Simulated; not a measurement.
## How the polycrystal shear modulus of zinc-blende GaP moves with the method

No measured value is used here.

```csv
level (code),value (GPa),cell (Å³/atom)
LDA,(withheld),19.59
PBE,51.3,20.87
PBEsol,53.1,20.11
r²SCAN,57.9,20.25
LC-ωPBE,66.9,19.47
r²SCANh,(withheld),20.17
Hartree–Fock,67.1,21.35
```

**Question.** Complete the blanks.

**Answer.** 
- LDA, value (GPa): 56.0
- r²SCANh, value (GPa): 59.4

Each level is taken at its own relaxed cell. Cutoffs and k meshes differ between the levels. The program's density-functional and Hartree–Fock values are scalar-relativistic unless marked +SOC, with PAW data made under PBE.
